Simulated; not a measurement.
# Volume per atom (Å³)

A. Al (fcc, Fm-3m)
B. Al2Cu (I4/mcm)

Computed with an electronic-structure code (plane waves, PAW), its PAW set soft_1. Each column's cells are at rest at that level. No structure search was made; lower ones may exist.

```json
[
 {"cell": "A", "PBE": "16.50", "r2SCAN (own geometry)": "(withheld)"},
 {"cell": "B", "PBE": "14.91", "r2SCAN (own geometry)": "14.41"}
]
```

Question: Fill in the missing entries.

Answer: 
- A, r2SCAN (own geometry): 15.91

The program is a code for electronic structure.
